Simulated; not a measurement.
**Molecular dynamics of C4H6O2**

Input file:

```yaml
crystal:
  periodic: [false, false, false]
  atoms:
    - { symbol: C, position_ang: [0.133655, -0.844195, 1.06875] }
    - { symbol: C, position_ang: [-0.142262, 0.221949, 0.047635] }
    - { symbol: C, position_ang: [1.012695, 0.953978, -0.521353] }
    - { symbol: O, position_ang: [2.186063, 0.420239, -0.350298] }
    - { symbol: C, position_ang: [-1.315278, 0.165494, -0.857747] }
    - { symbol: O, position_ang: [-1.294918, 1.026664, 0.236375] }
    - { symbol: H, position_ang: [0.914849, -1.526303, 0.703604] }
    - { symbol: H, position_ang: [-0.777296, -1.41658, 1.28858] }
    - { symbol: H, position_ang: [0.494662, -0.389937, 2.003485] }
    - { symbol: H, position_ang: [2.090756, 1.413137, -0.961609] }
    - { symbol: H, position_ang: [-1.265915, 0.640281, -1.846012] }
    - { symbol: H, position_ang: [-1.960012, -0.720027, -0.777408] }
basis:
  gaussian: { orbitals: def2-SVP }
hamiltonian:
  xc: pbe0
  dispersion: d4
md:
  timestep: 0.5
  n_steps: 200
  ensemble: nve
  temperature: 100.0
  initial_velocities: maxwell_boltzmann
  seed: 5610
```

Launched with:

```bash
$ dft run input.yaml --threads 2 --pin off --max-ram 3072MiB --backend cpu --events-out ev --progress --plain --runs-dir out
```

It starts at the highest image of a converged band. Of that band: Neighbouring images differ by up to 1.7 eV, so the band resolves the path poorly. A vibrational analysis at the climbing image gives one clearly imaginary mode, 1985i cm⁻¹: a first-order saddle point.

Output, in part (step lines, the closing report, with atoms numbered from 0):

```
md step     0: t =     0.00 fs  T =   100.0 K  F+E_penalty+E_count = -8319.38414120 eV  E_kin = 0.129260 eV  conserved = -8319.25488120 eV  (28 SCF iters)
md step     1: t =     0.50 fs  T =    98.7 K  F+E_penalty+E_count = -8319.38246993 eV  E_kin = 0.127601 eV  conserved = -8319.25486926 eV  (26 SCF iters)
md step     2: t =     1.00 fs  T =    95.1 K  F+E_penalty+E_count = -8319.37773814 eV  E_kin = 0.122903 eV  conserved = -8319.25483485 eV  (26 SCF iters)
md step     3: t =     1.50 fs  T =    89.5 K  F+E_penalty+E_count = -8319.37048975 eV  E_kin = 0.115704 eV  conserved = -8319.25478615 eV  (26 SCF iters)
md step     4: t =     2.00 fs  T =    82.6 K  F+E_penalty+E_count = -8319.36149428 eV  E_kin = 0.106760 eV  conserved = -8319.25473422 eV  (26 SCF iters)
md step     5: t =     2.50 fs  T =    75.0 K  F+E_penalty+E_count = -8319.35157287 eV  E_kin = 0.096883 eV  conserved = -8319.25468977 eV  (26 SCF iters)
md step     6: t =     3.00 fs  T =    67.1 K  F+E_penalty+E_count = -8319.34143301 eV  E_kin = 0.086774 eV  conserved = -8319.25465897 eV  (26 SCF iters)
md step     7: t =     3.50 fs  T =    59.5 K  F+E_penalty+E_count = -8319.33156911 eV  E_kin = 0.076927 eV  conserved = -8319.25464227 eV  (26 SCF iters)
[... lines left out ...]
Total energy: -8320.47122057 eV, -305.7716775379 hartree
Atom 0 at     0.007805    -0.868846     1.160559 Å, force    -0.941507     0.166981    -1.060214 eV/Å
Atom 1 at    -0.125653     0.226344     0.122019 Å, force     3.087704     1.433254     0.815307 eV/Å
Atom 2 at     1.117371     0.966821    -0.433948 Å, force    -4.183342     7.164033     1.299136 eV/Å
Atom 3 at     2.097271     0.435635    -0.524270 Å, force     8.596027    -7.589618    -0.720673 eV/Å
Atom 4 at    -1.145165     0.166478    -0.854721 Å, force    -1.335218    -1.705944    -3.256100 eV/Å
Atom 5 at    -1.279845     0.972966     0.188640 Å, force    -1.194253     2.403977     2.982700 eV/Å
Atom 6 at     0.645917    -1.696269     0.828143 Å, force     0.209677     0.116315     0.140913 eV/Å
Atom 7 at    -1.039833    -1.189872     1.101577 Å, force    -0.046753    -0.728562     0.574130 eV/Å
Atom 8 at     0.172958    -0.562630     2.197404 Å, force     0.431952     0.306021    -0.051572 eV/Å
Atom 9 at     1.623658     2.154895    -0.689299 Å, force    -4.106799    -0.998619     0.590117 eV/Å
Atom 10 at    -0.986121     0.754203    -1.775022 Å, force    -0.292169    -0.860367    -0.460251 eV/Å
Atom 11 at    -1.722089    -0.775206    -0.791066 Å, force    -0.225321     0.292528    -0.853492 eV/Å
Dipole moment:    -0.227907    -0.238217    -0.033592 e Å
```

The steps, from the saved trajectory:

```
time (fs)  T (K)  potential energy less start (eV)  conserved less start (meV/atom)
      0.0    100                             0.000                             0.00
      3.0     67                             0.043                             0.02
      6.0     30                             0.091                             0.03
      9.0     39                             0.079                             0.03
     12.0    110                            -0.012                             0.06
     15.0    537                            -0.561                             0.31
     18.0   2171                            -2.684                            -0.62
     21.0   2280                            -2.824                            -0.44
     24.0   1020                            -1.188                             0.09
     27.0    452                            -0.454                             0.04
     30.0    530                            -0.554                             0.13
     33.0   1530                            -1.853                            -0.31
     36.0   2395                            -2.975                            -0.64
     39.0   1606                            -1.948                            -0.09
     42.0    426                            -0.420                             0.20
     45.0   1048                            -1.224                             0.10
     48.0   2529                            -3.155                            -1.26
     51.0   1869                            -2.295                            -0.66
     54.0    713                            -0.790                             0.18
     57.0    440                            -0.439                             0.03
     60.0    777                            -0.874                             0.07
     63.0   1984                            -2.439                            -0.37
     66.0   2263                            -2.800                            -0.36
     69.0    836                            -0.950                             0.14
     72.0    467                            -0.470                             0.30
     75.0   2096                            -2.589                            -0.71
     78.0   2397                            -2.979                            -0.80
     81.0   1058                            -1.237                             0.13
     84.0    566                            -0.603                             0.00
     87.0    765                            -0.857                             0.17
     90.0   1956                            -2.406                            -0.57
     93.0   2295                            -2.846                            -0.73
     96.0   1029                            -1.201                            -0.04
     99.0    518                            -0.537                             0.31
```

All steps were run. The conserved energy stayed within 1.3 meV per atom of its start (net change 0.037 meV per atom), so the integration is sound. The system heated up, since it started high on the potential surface and ran downhill. A run of 0.1 ps of so small a system gives no equilibrium averages. The orbitals stay closed-shell, which can raise the energy where a bond breaks towards radicals; this wasn't checked here.

The step under study would form O4–H10 and break C3–H10. These pairs go: O4–H10 1.17 → 1.79 Å, C3–H10 1.25 → 1.32 Å. In the last frame they stand as before the step (other bonds may differ from the relaxed reactants and products). These pairs come and go: their bonding changes 13 times, last at 100 of 100 fs, so the outcome isn't settled. It ends as one piece, C4H6O2. Pairs count as bonded within 1.25 times the sum of covalent radii (0.12 Å more for H–H).

Last frame:

```xyz
12
Properties=species:S:1:pos:R:3
C 0.008 -0.869 1.161
C -0.126 0.226 0.122
C 1.117 0.967 -0.434
O 2.097 0.436 -0.524
C -1.145 0.167 -0.855
O -1.280 0.973 0.189
H 0.646 -1.696 0.828
H -1.040 -1.190 1.102
H 0.173 -0.563 2.197
H 1.624 2.155 -0.689
H -0.986 0.754 -1.775
H -1.722 -0.775 -0.791
```

Time of the run: 9.5 min on 2 threads of Arm Neoverse V2, with other jobs on the host, peak memory 0.27 GiB.
